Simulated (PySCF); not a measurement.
Computed NMR parameters against published values

Mapped SMILES: `[CH3:1][CH2:2][C:3](=[O:4])[O:5][CH3:6]`; H(Xn) means a hydrogen on atom n.

[PySCF 2.14.0 with density-fitted response routines: σ from GIAO-B97-2/pcSseg-2; coordinates at the PBE0-D3(BJ)/def2-TZVP level; averaged over atoms made equivalent by symmetry, fast rotation or ring inversion; single conformer; non-relativistic Hamiltonian; gas phase]

Reference values: measured (solution, not stated per compound (mostly CDCl3 or CCl4); Pretsch, Buehlmann, Badertscher, Structure Determination of Organic Compounds, 4th ed. (2009)).
```
atoms    quantity  reference  computed  computed, scaled
   C2  δ $^{13}$C       27.2      30.1              26.9
   C1  δ $^{13}$C        9.2      10.7               8.3
H(C2)   δ $^{1}$H       2.32      2.34              2.34
H(C1)   δ $^{1}$H       1.15      1.05              1.13
```

Computed shifts are σ(ref) − σ with the named reference compound (TMS for H and C) calculated as an isolated molecule at the same level. The measured values may be among those fitted. Shieldings were converted by linear fits to measured shifts (mostly CDCl3, TMS scale, for H and C): $^{13}$C: δ = 176.83 − 0.965σ (rms 2.0 ppm, 507 shifts, 2.1 ppm with the 1 outlier that the fit left out); $^{1}$H: δ = 29.81 − 0.938σ (rms 0.14 ppm, 293 shifts, 0.16 ppm with the 4 outliers that the fit left out). A few per cent of atoms miss by over 2 rms, more outside the fitted compound classes.

(1) How far are the unscaled $^{13}$C shifts from the references?

(2) How far are the unscaled $^{1}$H shifts from the references?

Answers

(1) Mean signed difference +2.20 ppm, mean absolute 2.20 ppm over 2 comparisons; the largest is +2.9 ppm at C2 (sp3 CH2 α to a carbonyl).

(2) Mean signed difference -0.04 ppm, mean absolute 0.06 ppm over 2 comparisons; the largest is -0.10 ppm at H(C1) (hydrogen on a methyl carbon).

Timing: a run of the B97-2/pcSseg-2 NMR shielding calculation behind this (14 atoms in its input) took 33 s of wall time on 2 threads of AMD EPYC 7R43, with a peak memory of 2.1 GiB. The host was shared with other jobs, which can slow a run.
